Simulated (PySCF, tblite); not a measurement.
# C4H5BO2S: Lewis adducts

Aim: compute the Lewis adducts of C4H5BO2S (`OB(O)c1cccs1`).

Computed with tblite 0.8.0 and PySCF 2.14.0 and routines of our own; the level stands in each step. Atoms count from 0.

## Step 1: The starting structure

13 atoms, charge 0, multiplicity 1; geometry from: start built from the parent or by distance geometry.

## Step 2: Optimising the geometry with GFN2-xTB

Job settings and geometry (Å):

```
{"job": {"kind": "relax", "xc": "GFN2-xTB", "basis": "xTB"}, "charge": 0, "multiplicity": 1}
O     -2.351600    -0.429900     1.201900
B     -1.732300    -0.314100    -0.122300
O     -2.512000    -0.399400    -1.311500
C     -0.171600    -0.145800    -0.218100
C      0.713800    -0.091200     0.880800
C      2.040300     0.057800     0.461900
C      2.220400     0.108600    -0.918100
S      0.718600    -0.032900    -1.621800
H     -2.574600     0.504300     1.452100
H     -2.783200     0.545900    -1.501900
H      0.406400    -0.141800     1.900400
H      2.865100     0.126000     1.169800
H      3.151900     0.213500    -1.408600
```

Launch:

```
$ OMP_NUM_THREADS=1 python redox_run.py task.json out
```

One launch serves the whole session: the jobs run in the order shown.

What it wrote:

```text
step      E/eV     max force
  0    -645.81874    3.169
  1    -646.20623    1.575
  2    -646.28953    0.582
  3    -646.31789    0.617
  4    -646.34352    0.525
  5    -646.37040    0.547
  6    -646.39218    0.535
  7    -646.43247    0.785
  8    -646.48623    0.977
  9    -646.55519    0.943
 10    -646.66836    1.051
 11    -646.74537    1.328
 12    -646.60775    3.182
 13    -646.85529    1.054
 14    -646.89106    0.607
 15    -646.94268    0.616
 16    -647.01693    0.863
 17    -647.06007    0.758
 18    -647.10132    0.606
 19    -647.13744    0.496
 20    -647.16409    0.423
 21    -647.18316    0.559
 22    -647.19759    0.464
 23    -647.21515    0.420
 24    -647.22852    0.368
 25    -647.23946    0.275
 26    -647.24441    0.147
 27    -647.24649    0.121
 28    -647.24824    0.132
 29    -647.25045    0.135
 30    -647.25319    0.144
 31    -647.25621    0.208
 32    -647.25944    0.227
 33    -647.26312    0.215
 34    -647.26759    0.181
 35    -647.27262    0.173
 36    -647.27707    0.166
 37    -647.28010    0.143
 38    -647.28248    0.148
 39    -647.28465    0.125
 40    -647.28631    0.097
 41    -647.28721    0.083
 42    -647.28759    0.040
 43    -647.28782    0.039
 44    -647.28803    0.036
 45    -647.28821    0.029
 46    -647.28843    0.033
 47    -647.28865    0.040
 48    -647.28882    0.030
 49    -647.28890    0.016
 50    -647.28892    0.012
 51    -647.28894    0.007
```

The steps of the relaxation: (not every step is listed)

```
step  energy from step 0 (eV)  largest force (eV/Å)
   0                   0.0000                3.1691
   1                  -0.3875                1.5747
   2                  -0.4708                0.5819
   3                  -0.4991                0.6171
   4                  -0.5248                0.5249
   5                  -0.5517                0.5470
   6                  -0.5734                0.5352
   7                  -0.6137                0.7853
   8                  -0.6675                0.9766
  11                  -0.9266                1.3280
  14                  -1.0723                0.6070
  17                  -1.2413                0.7585
  20                  -1.3453                0.4225
  23                  -1.3964                0.4196
  26                  -1.4257                0.1466
  29                  -1.4317                0.1354
  32                  -1.4407                0.2274
  35                  -1.4539                0.1734
  38                  -1.4637                0.1480
  41                  -1.4685                0.0826
  44                  -1.4693                0.0360
  46                  -1.4697                0.0330
  47                  -1.4699                0.0399
  48                  -1.4701                0.0303
  49                  -1.4702                0.0158
  50                  -1.4702                0.0117
  51                  -1.4702                0.0073
```

Distances of close pairs at the start and the end, largest changes first:

```
 bond  before (Å)  after (Å)  change (Å)
O0–B1       1.466      1.359      -0.108
C3–S7       1.666      1.736      +0.070
B1–O2       1.425      1.357      -0.068
C6–S7       1.665      1.716      +0.051
O2–H9       1.002      0.957      -0.044
C3–C4       1.412      1.369      -0.043
O0–H8       0.993      0.958      -0.035
C5–C6       1.393      1.360      -0.033
```

The next job starts from the end point, and lists it.

## Step 3: Infrared spectrum with GFN2-xTB

Job settings and geometry (Å):

```
{"job": {"kind": "ir", "xc": "GFN2-xTB", "basis": "xTB"}, "charge": 0, "multiplicity": 1}
O     -2.221365    -0.012259     1.126325
B     -1.632724     0.008079    -0.097910
O     -2.319499     0.029551    -1.267758
C     -0.080645     0.005638    -0.155682
C      0.811288    -0.033835     0.882579
C      2.159980    -0.022622     0.478551
C      2.289951     0.026145    -0.874079
S      0.769459     0.056796    -1.668643
H     -3.179104    -0.014355     1.146012
H     -3.275535     0.032410    -1.217171
H      0.487538    -0.070544     1.907131
H      2.991296    -0.049506     1.160545
H      3.190584     0.045478    -1.455356
```

What it wrote:

```text
mode    cm-1     km/mol
  1      45.6      0.23
  2     112.8      5.17
  3     135.1      8.34
  4     307.6      8.72
  5     368.1      3.70
  6     396.7      9.18
  7     505.7      2.21
  8     517.0      9.63
  9     525.7     29.69
 10     572.0    160.30
 11     592.2    206.31
 12     660.3      3.25
 13     738.0      9.00
 14     747.9     14.62
 15     824.1      5.21
 16     850.4     25.86
 17     855.5      0.03
 18     918.6    252.35
 19     933.7     57.01
 20     990.0     25.73
 21    1074.5      0.98
 22    1089.6      5.34
 23    1180.0      2.05
 24    1247.0    410.33
 25    1272.9    236.14
 26    1342.1     33.72
 27    1438.6     67.62
 28    1540.1     55.14
 29    3122.0     18.77
 30    3136.6     22.63
 31    3159.5      9.22
 32    3606.6      4.22
 33    3614.4      3.63
ZPE 229.808  H(298)-E 252.968  G(298)-E 144.468 kJ/mol  S 363.91 J/(mol K)
```

The strongest bands and the atoms that carry them (share of the mass-weighted mode):

```
cm⁻¹  km/mol                               atoms
 572   160.3           H9 28 %, H8 26 %, C3 23 %
 592   206.3                    B1 53 %, C3 18 %
 919   252.3                    H9 44 %, H8 44 %
 934    57.0  O0 28 %, O2 27 %, H9 16 %, C3 11 %
1247   410.3           B1 72 %, O2 13 %, O0 13 %
1273   236.1                    B1 49 %, C3 11 %
1439    67.6  C5 36 %, C4 20 %, C6 20 %, C3 19 %
1540    55.1  C4 27 %, C3 27 %, C5 21 %, C6 17 %
```

## Step 4: Relaxing the molecule at PBE0-D3(BJ)/ma-def2-SVP

Settings changed since step 3:

```diff
@@ -1,2 +1,2 @@
-{"job": {"kind": "ir", "xc": "GFN2-xTB", "basis": "xTB"}, "charge": 0, "multiplicity": 1}
+{"job": {"xc": "PBE0", "basis": "ma-def2-SVP", "d3": "d3bj", "grid": 1, "kind": "geom"}, "charge": 0, "multiplicity": 1}
 O     -2.221365    -0.012259     1.126325
```

What it wrote:

```text
step   0  E = -728.18218358  max force = 0.011881
step   1  E = -728.18348016  max force = 0.001684
step   2  E = -728.18350060  max force = 0.000159
step   3  E = -728.18351558  max force = 0.001277
step   4  E = -728.16296212  max force = 0.061423
step   5  E = -728.17829716  max force = 0.027640
step   6  E = -728.18214427  max force = 0.013614
step   7  E = -728.18315799  max force = 0.007374
step   8  E = -728.18346884  max force = 0.004177
step   9  E = -728.18352471  max force = 0.002879
step  10  E = -728.18354049  max force = 0.000311
step  11  E = -728.18354146  max force = 0.000169
optimisation converged
```

It took 2.6 min on 1 thread of Arm Neoverse V1, shared host; peak memory 0.69 GiB.

The steps of the relaxation: (the energy doesn't fall at every step)

```
step  energy from step 0 (eV)  largest force component (eV/Å)
   0                   0.0000                          0.6109
   1                  -0.0353                          0.0866
   2                  -0.0358                          0.0082
   3                  -0.0362                          0.0657
   4                   0.5230                          3.1585
   5                   0.1058                          1.4213
   6                   0.0011                          0.7001
   7                  -0.0265                          0.3792
   8                  -0.0350                          0.2148
   9                  -0.0365                          0.1480
  10                  -0.0369                          0.0160
  11                  -0.0369                          0.0087
```

Distances of close pairs at the start and the end, largest changes first:

```
  bond  before (Å)  after (Å)  change (Å)
C6–H12       1.072      1.090      +0.018
C4–H10       1.075      1.092      +0.017
C5–H11       1.076      1.091      +0.016
 C5–C6       1.360      1.375      +0.015
 C3–C4       1.369      1.381      +0.012
 B1–O2       1.357      1.368      +0.011
 C4–C5       1.408      1.418      +0.010
 O0–B1       1.359      1.368      +0.009
```

The next job starts from the end point, and lists it.

```
                         at the end point                value
  point group (found at 0.08 Å tolerance)                   Cs
rotational constants (GHz, main isotopes)  3.564, 1.304, 0.955
                        dipole moment (D)                 2.28
```

## Step 5: Single point (C₄H₅BO₂S): wB97X-D3(BJ)/ma-def2-SVP

Geometry: PBE0-D3(BJ)/ma-def2-SVP.

Job settings and geometry (Å):

```
{"job": {"kind": "sp", "xc": "wB97X", "basis": "ma-def2-SVP", "d3": "d3bj", "grid": 2}, "charge": 0, "multiplicity": 1}
O     -2.200357     0.027143     1.170238
B     -1.636360     0.077652    -0.075003
O     -2.348170     0.184833    -1.238393
C     -0.089885     0.010582    -0.163554
C      0.817628    -0.081905     0.873733
C      2.169067    -0.119690     0.445229
C      2.277453    -0.055944    -0.923799
S      0.744311     0.050885    -1.676515
H     -3.159025     0.071045     1.203449
H     -3.304152     0.219508    -1.155709
H      0.501350    -0.121333     1.917820
H      3.027821    -0.192353     1.114389
H      3.187775    -0.067447    -1.523089
```

What it wrote:

```text
coarse grid: 12328 points
cycle   1  E = -728.5868358881  dE =  1.692e+00  |g| = 7.711e-01  |ddm| = 6.333e+00
cycle   2  E = -728.6198484695  dE = -3.301e-02  |g| = 7.385e-01  |ddm| = 3.862e+00
cycle   3  E = -728.7159583057  dE = -9.611e-02  |g| = 5.151e-02  |ddm| = 1.130e+00
cycle   4  E = -728.7168268149  dE = -8.685e-04  |g| = 1.308e-02  |ddm| = 3.472e-01
cycle   5  E = -728.7168919850  dE = -6.517e-05  |g| = 4.969e-03  |ddm| = 1.273e-01
cycle   6  E = -728.7168997289  dE = -7.744e-06  |g| = 2.237e-03  |ddm| = 2.298e-02
final grid: 117064 points
cycle   7  E = -728.8135336685  dE = -2.447e-05  |g| = 5.467e-03  |ddm| = 7.835e-02
cycle   8  E = -728.8135340080  dE = -3.395e-07  |g| = 5.579e-03  |ddm| = 1.816e-02
cycle   9  E = -728.8135404463  dE = -6.438e-06  |g| = 2.785e-04  |ddm| = 1.027e-02
cycle  10  E = -728.8135404825  dE = -3.624e-08  |g| = 2.235e-04  |ddm| = 1.854e-03
cycle  11  E = -728.8135404991  dE = -1.652e-08  |g| = 5.172e-05  |ddm| = 6.172e-04
cycle  12  E = -728.8135405016  dE = -2.541e-09  |g| = 3.035e-05  |ddm| = 2.811e-04
converged SCF energy = -728.8135405016
```

Wall time 9.8 s (1 thread of Arm Neoverse V1, shared host); peak memory 0.9 GiB.

## Step 6: Relaxing the molecule with GFN2-xTB

This step treats C4H6BO2S−, `O[BH-](O)c1cccs1`.

Job settings and geometry (Å):

```
{"job": {"kind": "relax", "xc": "GFN2-xTB", "basis": "xTB"}, "charge": -1, "multiplicity": 1}
O     -2.184100     0.021000     1.165000
B     -1.647100     0.086300    -0.098000
O     -2.330700     0.177200    -1.235200
C     -0.092400     0.025200    -0.184200
C      0.814400    -0.085700     0.885100
C      2.158100    -0.121400     0.436500
C      2.277900    -0.050100    -0.934800
S      0.755800     0.059900    -1.671500
H     -3.150000     0.064200     1.202200
H     -3.313500     0.216800    -1.150400
H      0.494400    -0.125300     1.910900
H      3.019400    -0.199100     1.114300
H      3.176600    -0.065100    -1.506500
H     -1.383500     1.253500     0.106400
```

What it wrote:

```text
step      E/eV     max force
  0    -663.61480    5.720
  1    -664.60174    2.851
  2    -665.25991    1.933
  3    -665.51883    1.389
  4    -665.62737    1.326
  5    -665.78123    0.778
  6    -665.83243    0.540
  7    -665.85236    0.438
  8    -665.86751    0.349
  9    -665.88466    0.411
 10    -665.89969    0.377
 11    -665.90987    0.228
 12    -665.91545    0.196
 13    -665.91995    0.228
 14    -665.92408    0.185
 15    -665.92698    0.142
 16    -665.92929    0.149
 17    -665.93198    0.166
 18    -665.93601    0.205
 19    -665.94197    0.340
 20    -665.94920    0.361
 21    -665.95557    0.226
 22    -665.95964    0.152
 23    -665.96198    0.108
 24    -665.96364    0.151
 25    -665.96503    0.118
 26    -665.96645    0.118
 27    -665.96814    0.109
 28    -665.97002    0.143
 29    -665.97152    0.127
 30    -665.97232    0.056
 31    -665.97274    0.046
 32    -665.97307    0.054
 33    -665.97335    0.053
 34    -665.97355    0.036
 35    -665.97369    0.033
 36    -665.97382    0.039
 37    -665.97397    0.048
 38    -665.97411    0.034
 39    -665.97424    0.027
 40    -665.97439    0.030
 41    -665.97458    0.051
 42    -665.97480    0.059
 43    -665.97505    0.048
 44    -665.97536    0.048
 45    -665.97572    0.053
 46    -665.97611    0.051
 47    -665.97640    0.035
 48    -665.97658    0.029
 49    -665.97672    0.040
 50    -665.97679    0.090
 51    -665.97703    0.048
 52    -665.97724    0.033
 53    -665.97740    0.023
 54    -665.97745    0.020
 55    -665.97749    0.021
 56    -665.97754    0.018
 57    -665.97759    0.020
 58    -665.97770    0.035
 59    -665.97785    0.041
 60    -665.97803    0.031
 61    -665.97820    0.030
 62    -665.97840    0.043
 63    -665.97858    0.122
 64    -665.97861    0.217
 65    -665.97939    0.063
 66    -665.98000    0.049
 67    -665.97962    0.420
 68    -665.98130    0.066
 69    -665.98185    0.049
 70    -665.98083    0.435
 71    -665.98264    0.097
 72    -665.98314    0.120
 73    -665.91800    1.993
 74    -665.98428    0.097
 75    -665.98516    0.086
 76    -665.89501    2.481
 77    -665.98664    0.065
 78    -665.98783    0.051
 79    -665.90603    2.472
 80    -665.98927    0.080
 81    -665.99056    0.071
 82    -665.90874    2.395
 83    -665.99188    0.062
 84    -665.99306    0.074
 85    -665.90904    2.402
 86    -665.99426    0.088
 87    -665.99529    0.110
 88    -665.91437    2.362
 89    -665.99641    0.126
 90    -665.99734    0.150
 91    -665.96571    1.714
 92    -665.99879    0.175
 93    -665.99985    0.217
 94    -665.99271    1.125
 95    -666.00175    0.277
 96    -666.00278    0.328
 97    -666.00328    0.780
 98    -666.00563    0.429
 99    -666.00703    0.402
100    -666.01767    0.974
101    -666.02759    0.158
102    -666.03726    0.252
103    -665.98904    2.085
104    -666.04227    0.161
105    -666.04494    0.150
106    -666.02240    1.537
107    -666.04913    0.121
108    -666.05139    0.133
109    -666.04726    0.971
110    -666.05551    0.142
111    -666.05733    0.179
112    -666.05935    0.719
113    -666.06354    0.219
114    -666.06601    0.141
115    -666.07171    0.183
116    -666.07311    0.103
117    -666.07476    0.092
118    -666.07708    0.110
119    -666.07880    0.269
120    -666.08099    0.247
121    -666.08274    0.143
122    -666.08511    0.140
123    -666.08673    0.103
124    -666.08778    0.086
125    -666.08899    0.107
126    -666.09076    0.151
127    -666.09256    0.169
128    -666.09414    0.188
129    -666.09496    0.244
130    -666.09623    0.090
131    -666.09698    0.057
132    -666.09788    0.077
133    -666.09848    0.080
134    -666.09921    0.065
135    -666.09992    0.100
136    -666.10041    0.049
137    -666.10084    0.057
138    -666.10116    0.053
139    -666.10163    0.060
140    -666.10214    0.080
141    -666.10271    0.110
142    -666.10318    0.117
143    -666.10364    0.094
144    -666.10405    0.056
145    -666.10444    0.047
146    -666.10489    0.049
147    -666.10537    0.065
148    -666.10575    0.089
149    -666.10606    0.095
150    -666.10635    0.086
151    -666.10653    0.059
152    -666.10666    0.047
153    -666.10677    0.026
154    -666.10684    0.032
155    -666.10690    0.015
156    -666.10694    0.031
157    -666.10697    0.027
158    -666.10701    0.026
159    -666.10704    0.019
160    -666.10705    0.013
161    -666.10706    0.008
```

The steps of the relaxation: (not every step is listed)

```
step  energy from step 0 (eV)  largest force (eV/Å)
   0                   0.0000                5.7197
   1                  -0.9869                2.8515
   2                  -1.6451                1.9327
   3                  -1.9040                1.3894
   4                  -2.0126                1.3264
   5                  -2.1664                0.7776
   6                  -2.2176                0.5401
   7                  -2.2376                0.4382
   8                  -2.2527                0.3488
  22                  -2.3448                0.1524
  36                  -2.3590                0.0386
  50                  -2.3620                0.0902
  64                  -2.3638                0.2167
  78                  -2.3730                0.0513
  92                  -2.3840                0.1754
 106                  -2.4076                1.5370
 120                  -2.4662                0.2466
 134                  -2.4844                0.0649
 148                  -2.4909                0.0886
 156                  -2.4921                0.0309
 157                  -2.4922                0.0269
 158                  -2.4922                0.0262
 159                  -2.4922                0.0192
 160                  -2.4923                0.0130
 161                  -2.4923                0.0077
```

Close pairs (by a distance rule), those that changed most:

```
 bond  before (Å)  after (Å)  change (Å)
B1–O2       1.330      1.497      +0.167
O0–B1       1.374      1.487      +0.113
B1–C3       1.558      1.635      +0.077
C3–C4       1.406      1.363      -0.044
C6–S7       1.695      1.733      +0.039
O2–H9       0.987      0.956      -0.031
C3–S7       1.713      1.736      +0.023
C5–C6       1.378      1.356      -0.022
```

The next job starts from the end point, and lists it.

(Continued in part 2 of 4.)
